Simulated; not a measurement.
Molecular dynamics of CH5AlS

input.yaml

```yaml
crystal:
  periodic: [false, false, false]
  atoms:
    - { symbol: Al, position_ang: [-1.3393, 0.2455, 0.202] }
    - { symbol: C, position_ang: [0.9235, -0.0993, 0.0637] }
    - { symbol: S, position_ang: [-1.6589, -0.3757, -1.7614] }
    - { symbol: H, position_ang: [-0.0923, -0.2884, -0.876] }
    - { symbol: H, position_ang: [-1.6491, 0.7547, 1.6191] }
    - { symbol: H, position_ang: [1.7483, -0.4232, -0.568] }
    - { symbol: H, position_ang: [1.1422, 0.928, 0.3718] }
    - { symbol: H, position_ang: [0.9257, -0.7416, 0.9488] }
magnetization:
  spin_polarized: true
basis:
  gaussian: { orbitals: "6-31G*" }
hamiltonian:
  xc: pbe0
  dispersion: d4
md:
  timestep: 0.5
  n_steps: 150
  ensemble: nve
  temperature: 100.0
  initial_velocities: maxwell_boltzmann
  seed: 61759
```

Command:

```bash
$ dft run input.yaml --threads 1 --pin off --max-ram 2048MiB --backend cpu --events-out ev --progress --plain --runs-dir out
```

It starts from a rough guess of a transition structure, not a stationary point.

Output, in part (step lines, the closing report, with atoms numbered from 0):

```
md step     0: t =     0.00 fs  T =   100.0 K  F+E_penalty+E_count = -18540.86520769 eV  E_kin = 0.077556 eV  conserved = -18540.78765169 eV  (28 SCF iters)
md step     1: t =     0.50 fs  T =   112.0 K  F+E_penalty+E_count = -18540.87447388 eV  E_kin = 0.086854 eV  conserved = -18540.78761998 eV  (27 SCF iters)
md step     2: t =     1.00 fs  T =   133.5 K  F+E_penalty+E_count = -18540.89112228 eV  E_kin = 0.103570 eV  conserved = -18540.78755210 eV  (26 SCF iters)
md step     3: t =     1.50 fs  T =   165.9 K  F+E_penalty+E_count = -18540.91618416 eV  E_kin = 0.128702 eV  conserved = -18540.78748186 eV  (28 SCF iters)
md step     4: t =     2.00 fs  T =   210.6 K  F+E_penalty+E_count = -18540.95074926 eV  E_kin = 0.163302 eV  conserved = -18540.78744709 eV  (28 SCF iters)
md step     5: t =     2.50 fs  T =   268.1 K  F+E_penalty+E_count = -18540.99539218 eV  E_kin = 0.207908 eV  conserved = -18540.78748426 eV  (29 SCF iters)
md step     6: t =     3.00 fs  T =   337.8 K  F+E_penalty+E_count = -18541.04963542 eV  E_kin = 0.262006 eV  conserved = -18540.78762925 eV  (29 SCF iters)
md step     7: t =     3.50 fs  T =   417.1 K  F+E_penalty+E_count = -18541.11144425 eV  E_kin = 0.323517 eV  conserved = -18540.78792721 eV  (29 SCF iters)
[... lines left out ...]
Total energy: -18541.82514704 eV, -681.3995060531 hartree
Atom 0 at    -1.493381     0.173309    -0.075188 Å, force     0.100186     0.520143     1.339914 eV/Å
Atom 1 at     2.148563    -0.058555     0.716890 Å, force    -1.701099     2.145505     3.232176 eV/Å
Atom 2 at    -2.147182    -0.343273    -1.868572 Å, force    -0.131596    -0.271861    -0.778172 eV/Å
Atom 3 at     2.514878    -0.494306    -0.134467 Å, force     1.136668    -1.066505    -2.235162 eV/Å
Atom 4 at    -1.309154     0.719825     1.439019 Å, force     0.074115    -0.245876    -0.539980 eV/Å
Atom 5 at     2.898811     0.232615     1.474188 Å, force     0.091565    -0.400805    -0.512959 eV/Å
Atom 6 at     1.599195     0.888431     0.527753 Å, force     0.304120    -0.385573    -0.392278 eV/Å
Atom 7 at     1.428044    -0.701544     1.234280 Å, force     0.126041    -0.295027    -0.113539 eV/Å
Dipole moment:     0.403854     0.185587     0.740462 e Å
```

The steps, from the saved trajectory:

```
time (fs)  T (K)  potential energy less start (eV)  conserved less start (meV/atom)
        0    100                             0.000                             0.00
      2.5    268                            -0.130                             0.02
        5    638                            -0.420                            -0.33
      7.5    291                            -0.147                             0.21
       10    708                            -0.476                            -0.55
     12.5    638                            -0.418                            -0.07
       15    519                            -0.325                             0.07
     17.5    956                            -0.666                            -0.21
       20    876                            -0.604                            -0.22
     22.5   1126                            -0.802                            -0.73
       25    946                            -0.656                            -0.06
     27.5    820                            -0.558                             0.11
       30   1399                            -1.012                            -0.66
     32.5    940                            -0.647                             0.55
       35   1397                            -1.011                            -0.62
     37.5    944                            -0.653                             0.10
       40   1206                            -0.858                            -0.09
     42.5   1343                            -0.969                            -0.58
       45   1355                            -0.979                            -0.65
     47.5   1191                            -0.847                            -0.12
       50    966                            -0.671                             0.16
     52.5   1514                            -1.103                            -0.85
       55   1079                            -0.757                             0.29
     57.5   1370                            -0.988                            -0.44
       60    914                            -0.630                             0.14
     62.5   1290                            -0.926                            -0.32
       65   1107                            -0.781                             0.05
     67.5   1389                            -1.005                            -0.69
       70   1092                            -0.770                            -0.05
     72.5   1038                            -0.727                             0.05
       75   1330                            -0.960                            -0.71
```

The run went to its last step. The conserved energy stayed within 0.87 meV per atom of its start (net change -0.71 meV per atom), so the integration is sound. The kinetic energy rose, since the run started high on the potential surface and went downhill. It ends in pieces (AlHS + CH4), so much of that is their flight and rotation, not heat. A run of 0.075 ps of so small a system gives no equilibrium averages. The orbitals were unrestricted but ended closed-shell.

The planned step would form C2–H4 and break Al1–C2, S3–H4. These pairs go: C2–H4 1.40 → 1.02 Å, Al1–C2 2.29 → 3.73 Å, S3–H4 1.80 → 4.98 Å. In the last frame they stand as after the step (other bonds may differ from the relaxed reactants and products). Also parted: Al1–H4 1.73 → 4.06 Å. It ends as AlHS + CH4. Pairs count as bonded within 1.25 times the sum of covalent radii (0.12 Å more for H–H).

Last frame:

```xyz
8
Properties=species:S:1:pos:R:3
Al -1.493 0.173 -0.075
C 2.149 -0.059 0.717
S -2.147 -0.343 -1.869
H 2.515 -0.494 -0.135
H -1.309 0.720 1.439
H 2.899 0.233 1.474
H 1.599 0.888 0.528
H 1.428 -0.702 1.234
```

Time of the run: 8 min on 1 thread of Arm Neoverse V2 (shared host), peak memory 0.16 GiB.
